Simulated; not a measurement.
Input for the program: R-CAM-B3LYP/def2-TZVPPD on C2H4 (SMILES C=C) with ghost functions. Files ending in .json are basis or fitting sets from the Basis Set Exchange.

Input:
```yaml
crystal:
  periodic: [false, false, false]
  atoms:
    - {symbol: C, position_ang: [-0.17321058, -0.67326616, 0.00477811]}
    - {symbol: C, position_ang: [-0.05183494, 0.63968581, 0.14238068]}
    - {symbol: H, position_ang: [-1.13728974, -1.16475925, 0.05475433]}
    - {symbol: H, position_ang: [0.68644867, -1.31057225, -0.16351888]}
    - {symbol: H, position_ang: [0.91217264, 1.13126436, 0.09237300]}
    - {symbol: H, position_ang: [-0.91156271, 1.27696807, 0.31066209]}
basis:
  gaussian:
    orbitals: def2-TZVPPD.json
    ghost_atoms:
      - {symbol: S, position_ang: [0.45340641, -0.45970462, 3.97122306]}
      - {symbol: H, position_ang: [0.26587498, -0.31316285, 2.64742752]}
      - {symbol: H, position_ang: [-0.85976924, -0.35852233, 4.23113249]}
hamiltonian:
  xc: {name: CAM-B3LYP}
scf: {lower_state_search: off}
```

It printed:

```
WARN dft: RAYON_NUM_THREADS=1 ignored (pool sized by the plan → 1); use --threads N
Functional definition: CAM-B3LYP
these checks for a lower state are left out or cut short: stability, starts, cluster_reference, orbital_swaps, neighbouring_geometries, increment
integrals: 0.15 GiB planned
1003 factors; their error is unknown
integrals: 0.18 GiB planned
339 factors; integrals over basis functions are off by at most 4.0e-5 eV
mean field: 1.20 GiB planned
mean field evaluation 1: about -2134.3576 eV, gradient 4.0e1 eV
mean field evaluation 2: about -2135.3351 eV, gradient 3.3e1 eV
mean field evaluation 4: about -2137.9971 eV, gradient 1.3e-1 eV
mean field evaluation 8: about -2137.9857 eV, gradient 5.1e-2 eV
mean field evaluation 16: about -2137.9857 eV, gradient 1.4e-6 eV
mean field -2137.98571199 eV, -78.5695257368 hartree, gradient 1.4e-6 eV, S^2 0.000000; 0 other end points of the search recorded, 0 dependent functions left out
reference -2137.98582263 eV, -78.5695298028 hartree; 8, 8 occupied and 219, 219 virtual orbitals, 1003 factors
Total energy: -2137.98582263 eV, -78.5695298028 hartree
Checks for a lower state left out: stability, starts, cluster_reference, orbital_swaps, neighbouring_geometries, increment
```

The calculation finished and met its thresholds.

Cost: roughly 4 core-seconds.
